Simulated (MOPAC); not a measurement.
# C5H10 (1,1-dimethylcyclopropane) at PM6-D3

Aim: the vertical ionisation energy of C5H10 (1,1-dimethylcyclopropane) at PM6-D3, from 2 runs. 

Program for the calculation: MOPAC 23.2.5.

18 further runs of the same task are left out: 3 that didn't finish, 15 set aside as unsound or not needed.

### 1 The molecule

C5H10 has 15 atoms, charge 0, and is taken as a singlet. As SMILES, `CC1(C)CC1`. The shape was relaxed beforehand at PM6-D3.

Bond lengths: C1–C2 1.512 Å, C2–C3 1.512 Å, C2–C4 1.527 Å, C2–C5 1.527 Å, C4–C5 1.518 Å, C1–H6 1.096 Å, C1–H7 1.097 Å, C1–H8 1.097 Å, C3–H9 1.097 Å, C3–H10 1.096 Å, C3–H11 1.097 Å, C4–H12 1.086 Å, C4–H13 1.086 Å, C5–H14 1.086 Å, C5–H15 1.086 Å. Some angles: C1–C2–C3 113.3°, C1–C2–C4 118.5°, C1–C2–C5 118.5°, C3–C2–C4 118.5°, C3–C2–C5 118.5°, C4–C2–C5 59.6°, C2–C4–C5 60.2°, C2–C5–C4 60.2°, C2–C1–H6 112.3°, C2–C1–H7 111.0°.

### 2 The harmonic vibrations at PM6-D3

File input.mop:

```
PM6-D3 FORCE THERMO(298,398,100) AUX(PRECISION=6) T=10M THREADS=1
frequencies of C5H10
CC1(C)CC1
C     -1.127294 +1    -0.857640 +1    -0.657609 +1
C      0.008537 +1    -0.060702 +1    -0.057782 +1
C      1.368501 +1    -0.488556 +1    -0.560267 +1
C     -0.117959 +1     0.413976 +1     1.387967 +1
C     -0.221670 +1     1.416423 +1     0.253062 +1
H     -2.105396 +1    -0.531990 +1    -0.284356 +1
H     -1.144550 +1    -0.756560 +1    -1.749567 +1
H     -1.026417 +1    -1.923975 +1    -0.421653 +1
H      1.560220 +1    -1.542718 +1    -0.326035 +1
H      2.179646 +1     0.097816 +1    -0.112731 +1
H      1.440863 +1    -0.368674 +1    -1.648061 +1
H     -1.005396 +1     0.162499 +1     1.961235 +1
H      0.757983 +1     0.422748 +1     2.029946 +1
H      0.581256 +1     2.130720 +1     0.096363 +1
H     -1.182087 +1     1.870482 +1     0.027532 +1
```

Run with:

```sh
$ mopac input.mop
```

input.out:

```text
MOPAC v23.2.5
PM6-D3 CALCULATION RESULTS
[...]
           Empirical Formula: C5 H10  =    15 atoms
      MOLECULAR POINT GROUP   :   C2v
[...]
 DIPOLE           X         Y         Z       TOTAL
 POINT-CHG.    -0.380     0.577    -0.000     0.691
 HYBRID         0.052    -0.078     0.000     0.094
 SUM           -0.328     0.499     0.000     0.597
          GRADIENT NORM =   0.03419
[...]
          ZERO POINT ENERGY      78.702 KCAL/MOL
[...]
 FREQUENCY            74.59         C  3 -- H 11         +16.7% (524.5%)      2.6%
[...]
 FREQUENCY           122.26         C  1 -- H  8         +15.5% (309.5%)      0.7%
[...]
 FREQUENCY          2785.96         C  4 -- H 13         +18.1% ( 41.8%)     96.3%
[...]
 FREQUENCY          2788.58         C  3 -- H 10         +17.3% ( 40.0%)     95.8%
[...]
 FREQUENCY          2791.41         C  4 -- H 12         +24.7% ( 49.1%)     95.6%
[...]
 FREQUENCY          2792.60         C  1 -- H  7         +11.8% ( 33.4%)     95.3%
[...]
   TEMP. (K)   PARTITION FUNCTION   H.O.F.    ENTHALPY  HEAT CAPACITY ENTROPY
                                   KCAL/MOL   CAL/MOLE    CAL/K/MOL  CAL/K/MOL
 298.00  VIB.     0.1823D+02                  2200.6356    16.8442    13.1541
         ROT.     0.3998D+05                   888.2803     2.9808    24.0374
         INT.     0.7290D+06                  3088.9159    19.8250    37.1915
         TRA.     0.5678D+27                  1480.4672     4.9680    38.6583
         TOT.                       -6.885    4569.3830    24.7930    75.8498
 298.00  VIB.     0.1823D+02                  2200.6356    16.8442    13.1541
         ROT.     0.3998D+05                   888.2803     2.9808    24.0374
[...]
           FORCE CONSTANT IN CARTESIAN COORDINATES (Millidynes/A)
    ATOM   CHEMICAL       X               Y               Z
   NUMBER   SYMBOL  FORCE CONSTANT  FORCE CONSTANT  FORCE CONSTANT
      1       C        7.393213        6.529986        6.236125
      2       C        9.147063        9.912549        4.207962
      3       C        6.676116        7.247083        6.236125
      4       C        6.234394        5.590618        8.130093
      5       C        6.233987        5.591020        8.130098
      6       H        1.290323        3.597217        0.527239
      7       H        1.200290        1.311859        2.859689
      8       H        1.199973        1.312122        2.859744
      9       H        0.858990        1.653155        2.859693
     10       H        4.154767        0.732773        0.527239
[...]
 * JOB ENDED NORMALLY *
[...]
```

Run time: 0.12 s. Hardware: 1 thread of Arm Neoverse V1, shared host.

### 3 The doublet cation: a single-point energy at PM6-D3

File c5h10.mop:

```
PM6-D3 CHARGE=1 1SCF UHF DISP THREADS=1 AUX(PRECISION=6)
job C5H10

C -1.127294 1 -0.857640 1 -0.657609 1
C 0.008537 1 -0.060702 1 -0.057782 1
C 1.368501 1 -0.488556 1 -0.560267 1
C -0.117959 1 0.413976 1 1.387967 1
C -0.221670 1 1.416423 1 0.253062 1
H -2.105396 1 -0.531990 1 -0.284356 1
H -1.144550 1 -0.756560 1 -1.749567 1
H -1.026417 1 -1.923975 1 -0.421653 1
H 1.560220 1 -1.542718 1 -0.326035 1
H 2.179646 1 0.097816 1 -0.112731 1
H 1.440863 1 -0.368674 1 -1.648061 1
H -1.005396 1 0.162499 1 1.961235 1
H 0.757983 1 0.422748 1 2.029946 1
H 0.581256 1 2.130720 1 0.096363 1
H -1.182087 1 1.870482 1 0.027532 1
```

Run with:

```sh
$ mopac c5h10.mop
```

c5h10.out (excerpt; [...] marks lines left out):

```text
MOPAC v23.2.5
PM6-D3 CALCULATION RESULTS
[...]
           Empirical Formula: C5 H10  =    15 atoms
      MOLECULAR POINT GROUP   :   C2v
[...]
     SCF FIELD WAS ACHIEVED
[...]
                              SUM =        220.44128 KCAL/MOL = FINAL HEAT OF FORMATION
          TOTAL ENERGY            =       -738.43913 EV
          ELECTRONIC ENERGY       =      -3222.24322 EV
          CORE-CORE REPULSION     =       2483.80409 EV
          COSMO AREA              =        125.04 SQUARE ANGSTROMS
          COSMO VOLUME            =        115.53 CUBIC ANGSTROMS
          IONIZATION POTENTIAL    =         17.182804 EV
          ALPHA SOMO LUMO (EV)    =        -17.183 -4.345
          BETA  SOMO LUMO (EV)    =        -17.288 -9.398
          NO. OF ALPHA ELECTRONS  =         15
          NO. OF BETA  ELECTRONS  =         14
          MOLECULAR WEIGHT        =         70.1340         POINT GROUP:  C2v
[...]
                             CARTESIAN COORDINATES
   1    C       -1.127294000    -0.857640000    -0.657609000
[...]
              NET ATOMIC CHARGES AND DIPOLE CONTRIBUTIONS
  ATOM NO.   TYPE          CHARGE      No. of ELECS.   s-Pop       p-Pop
    1          C          -0.543272        4.5433     1.09978     3.44350
    2          C           0.310605        3.6894     1.11987     2.56952
    3          C          -0.543292        4.5433     1.09979     3.44351
    4          C          -0.229603        4.2296     1.12252     3.10709
    5          C          -0.229611        4.2296     1.12251     3.10710
    6          H           0.205542        0.7945     0.79446
    7          H           0.234180        0.7658     0.76582
    8          H           0.234267        0.7657     0.76573
    9          H           0.234175        0.7658     0.76582
   10          H           0.205529        0.7945     0.79447
   11          H           0.234260        0.7657     0.76574
   12          H           0.221806        0.7782     0.77819
[...]
 DIPOLE           X         Y         Z       TOTAL
 POINT-CHG.    -0.069     0.377     0.340     0.512
 HYBRID         0.024    -0.130    -0.117     0.177
 SUM           -0.045     0.247     0.222     0.336
[...]
                    (S**2)  =    0.752562
[...]
 * JOB ENDED NORMALLY *
[...]
```

Run time: 0.04 s. Hardware: 1 thread of Arm Neoverse V1, shared host.

### 4 What came out

At PM6-D3:

```
                                          quantity           value
                  run 2, PM6-D3: heat of formation   -6.9 kcal/mol
         run 2, PM6-D3: lowest harmonic wavenumber         75 cm⁻¹
        run 2, PM6-D3: highest harmonic wavenumber       2793 cm⁻¹
                  run 2, PM6-D3: zero-point energy    329.3 kJ/mol
                      doublet cation: total energy    -27.13714 Eh
        doublet cation: HOMO energy (over α and β)       -17.18 eV
        doublet cation: LUMO energy (over α and β)        -9.40 eV
                 doublet cation: dispersion energy   -12.07 kJ/mol
                 doublet cation: heat of formation  220.4 kcal/mol
                              doublet cation: ⟨S²⟩           0.753
vertical ionisation energy (to the doublet cation)        9.858 eV
```

In words: The vertical ionisation energy comes to 9.86 eV (227 kcal/mol). All 39 modes (run 2, PM6-D3) are real, so the shape is a minimum at this level.
